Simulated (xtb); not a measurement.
# C3H6N2 (SMILES [H]/N=C\C1CN1) at 4 levels

We compute a comparison of 4 runs (GFN-FF, GFN2-xTB, GFN0-xTB, GFN1-xTB) of C3H6N2. 

Program for the calculation: xtb 6.7.1.

4 further runs of the same task are left out: 4 set aside as unsound or not needed.

### 1 The structure to begin with

The species is C3H6N2 (11 atoms), meant as a singlet with charge 0. SMILES: `[H]/N=C\C1CN1`. The shape is that of a GFN2-xTB optimisation. This is one conformer, not always the lowest.

Bond lengths: N1–C2 1.251 Å, C2–C3 1.498 Å, C3–C4 1.478 Å, C3–N5 1.448 Å, C4–N5 1.446 Å, N1–H6 1.020 Å, C2–H7 1.087 Å, C3–H8 1.091 Å, C4–H9 1.082 Å, C4–H10 1.084 Å, N5–H11 1.015 Å. Some angles: N1–C2–C3 127.1°, C2–C3–C4 121.2°, C2–C3–N5 116.7°, C4–C3–N5 59.2°, C3–C4–N5 59.4°, C3–N5–C4 61.4°, N1–C2–H7 116.8°, C3–C2–H7 116.1°, C2–N1–H6 114.8°, C2–C3–H8 112.9°.

### 2 Energy and gradient at GFN-FF (run 1)

File struc.tmol:

```
$coord
     -0.235289799777      3.161606292805      3.027568018785  n
     -1.226016515135      1.669251777666      1.484587740767  c
     -0.080502332909     -0.688030384715      0.415191726842  c
     -0.377000361863     -1.345862945958     -2.282845850332  c
      1.991582362743     -0.360011724002     -1.341535473133  n
      1.568378197133      2.715101804079      3.541214476720  h
     -3.138835093003      2.103756505501      0.872165298299  h
      0.023073555982     -2.224056470595      1.787189585104  h
     -1.400929565230     -0.054783160353     -3.493064255065  h
     -0.517463704706     -3.316318170628     -2.826860207089  h
      3.392984359504     -1.660653523799     -1.183611060898  h
$end
```

Started as:

```console
$ xtb --gff --grad -- struc.tmol > struc.out 2> xtb.err
```

Output:

```text
* xtb version 6.7.1
[...]
         ::                     SUMMARY                     ::
         :::::::::::::::::::::::::::::::::::::::::::::::::::::
         :: total energy              -1.916884785578 Eh    ::
         :: gradient norm              0.057217065367 Eh/a0 ::
         ::.................................................::
         :: bond energy               -2.016224837249 Eh    ::
         :: angle energy               0.040895579357 Eh    ::
         :: torsion energy             0.007711098937 Eh    ::
         :: repulsion energy           0.092438623851 Eh    ::
         :: electrostat energy        -0.036782775395 Eh    ::
         :: dispersion energy         -0.004497864628 Eh    ::
         :: HB energy                 -0.000000235508 Eh    ::
         :: XB energy                  0.000000000000 Eh    ::
         :: bonded atm energy         -0.000424374941 Eh    ::
         :: external energy            0.000000000000 Eh    ::
         :: add. restraining           0.000000000000 Eh    ::
         :: total charge              -0.000000000000 e     ::
[...]
molecular dipole:
                 x           y           z       tot (Debye)
 q only:       -0.004      -0.832      -0.305       2.253
           -------------------------------------------------
          | TOTAL ENERGY               -1.916884785578 Eh   |
          | GRADIENT NORM               0.057217065367 Eh/α |
           -------------------------------------------------
########################################################################
[WARNING] Runtime exception occurred
-1- gfnff_setup: Could not read topology file.
########################################################################
[...]
```

Standard error:

```text
normal termination of xtb
```

Wall time 0.031 s (1 thread of Intel Xeon Platinum 8259CL at 2.50GHz (Skylake/Cascade Lake), shared host).

### 3 Energy and forces at GFN2-xTB (run 2)

File struc.xyz:

```xyz
11

N     -0.12451000     1.67305000     1.60212000
C     -0.64878000     0.88333000     0.78561000
C     -0.04260000    -0.36409000     0.21971000
C     -0.19950000    -0.71220000    -1.20803000
N      1.05390000    -0.19051000    -0.70991000
H      0.82995000     1.43677000     1.87393000
H     -1.66100000     1.11326000     0.46153000
H      0.01221000    -1.17692000     0.94574000
H     -0.74134000    -0.02899000    -1.84845000
H     -0.27383000    -1.75492000    -1.49591000
H      1.79549000    -0.87878000    -0.62634000
```

Started as:

```console
$ xtb --grad --gfn2 --json -- struc.xyz > struc.out 2> xtb.err
```

Output:

```text
* xtb version 6.7.1
[...]
          :  # basis functions                  26          :
[...]
          :  # electrons                        28          :
[...]
          :  Hamiltonian                  GFN2-xTB          :
[...]
          :  net charge                          0          :
          :  unpaired electrons                  0          :
[...]
   *** convergence criteria satisfied after 10 iterations ***
[...]
         ::                     SUMMARY                     ::
         :::::::::::::::::::::::::::::::::::::::::::::::::::::
         :: total energy             -15.246378081415 Eh    ::
         :: gradient norm              0.000402117863 Eh/a0 ::
         :: HOMO-LUMO gap              3.483068418059 eV    ::
         ::.................................................::
         :: SCC energy               -15.457555784369 Eh    ::
         :: -> isotropic ES            0.016780174251 Eh    ::
         :: -> anisotropic ES          0.002561312391 Eh    ::
         :: -> anisotropic XC          0.020959033271 Eh    ::
         :: -> dispersion             -0.005406922882 Eh    ::
         :: repulsion energy           0.211177702954 Eh    ::
         :: add. restraining           0.000000000000 Eh    ::
         :: total charge               0.000000000000 e     ::
         :::::::::::::::::::::::::::::::::::::::::::::::::::::
[...]
        14        2.0000           -0.3763872             -10.2420 (HOMO)
        15                         -0.2483868              -6.7589 (LUMO)
[...]
          | TOTAL ENERGY              -15.246378081415 Eh   |
          | GRADIENT NORM               0.000402117863 Eh/α |
          | HOMO-LUMO GAP               3.483068418059 eV   |
           -------------------------------------------------
[...]
```

Standard error:

```text
normal termination of xtb
```

It took 0.043 s on 1 thread of Intel Xeon Platinum 8259CL at 2.50GHz (Skylake/Cascade Lake), shared host.

Run 3 isn't shown in full; the table further down has it.

### 4 Energy and forces at GFN1-xTB (run 4)

File geom.xyz:

```xyz
11

N     -0.124510     1.673050     1.602120
C     -0.648780     0.883330     0.785610
C     -0.042600    -0.364090     0.219710
C     -0.199500    -0.712200    -1.208030
N      1.053900    -0.190510    -0.709910
H      0.829950     1.436770     1.873930
H     -1.661000     1.113260     0.461530
H      0.012210    -1.176920     0.945740
H     -0.741340    -0.028990    -1.848450
H     -0.273830    -1.754920    -1.495910
H      1.795490    -0.878780    -0.626340
```

Started as:

```console
$ xtb geom.xyz --json --grad --gfn 1 > out.txt
```

Output:

```text
* xtb version 6.7.1
[...]
          :  # basis functions                  32          :
[...]
          :  # electrons                        28          :
[...]
          :  Hamiltonian                  GFN1-xTB          :
[...]
          :  net charge                          0          :
          :  unpaired electrons                  0          :
[...]
   *** convergence criteria satisfied after 9 iterations ***
[...]
         ::                     SUMMARY                     ::
         :::::::::::::::::::::::::::::::::::::::::::::::::::::
         :: total energy             -15.903247129694 Eh    ::
         :: gradient norm              0.020185687933 Eh/a0 ::
         :: HOMO-LUMO gap              4.024770456037 eV    ::
         ::.................................................::
         :: SCC energy               -16.103613314464 Eh    ::
         :: -> electrostatic           0.032437935271 Eh    ::
         :: repulsion energy           0.203647749129 Eh    ::
         :: dispersion energy         -0.003281564359 Eh    ::
         :: halogen bond corr.         0.000000000000 Eh    ::
         :: add. restraining           0.000000000000 Eh    ::
         :: total charge               0.000000000000 e     ::
         :::::::::::::::::::::::::::::::::::::::::::::::::::::
[...]
        14        2.0000           -0.4117265             -11.2036 (HOMO)
        15                         -0.2638189              -7.1789 (LUMO)
[...]
          | TOTAL ENERGY              -15.903247129694 Eh   |
          | GRADIENT NORM               0.020185687933 Eh/α |
          | HOMO-LUMO GAP               4.024770456037 eV   |
           -------------------------------------------------
[...]
```

Standard error:

```text
normal termination of xtb
```

Wall time 0.047 s (1 thread of Intel Xeon Platinum 8259CL at 2.50GHz (Skylake/Cascade Lake), shared host).

### 5 The series

```csv
run,level,energy (Eh),dipole moment (D),dispersion energy (kJ/mol),largest force (eV/Å),wall time
1,GFN-FF,-1.916885,2.25,-11.81,1.956,0.031 s
2,GFN2-xTB,-15.246378,3.27,-14.20,0.010,0.043 s
3,GFN0-xTB,-15.497882,4.62,-6.78,1.089,0.042 s
4,GFN1-xTB,-15.903247,4.03,-8.62,0.559,0.047 s
```

### 6 What came out

| quantity | value |
| --- | --- |
| run 4: total energy | -15.90325 Eh |
| run 4: dipole moment | 4.03 D |
| run 4: HOMO energy | -11.20 eV |
| run 4: LUMO energy | -7.18 eV |
| run 4: HOMO–LUMO gap | 4.02 eV |
| run 4: dispersion energy | -8.62 kJ/mol |
| run 4: largest force on an atom | 0.559 eV/Å |

In words: The dipole moment (its size) runs from 2.25 D (GFN-FF) to 4.62 D (GFN0-xTB). Over runs 2, 3, 4 the HOMO–LUMO gap runs from 3.48 eV (GFN2-xTB) to 4.04 eV (GFN0-xTB). Force-field and semi-empirical energies have zeros of their own, so their totals don't compare. All runs together took 0.16 s, the longest 0.047 s.
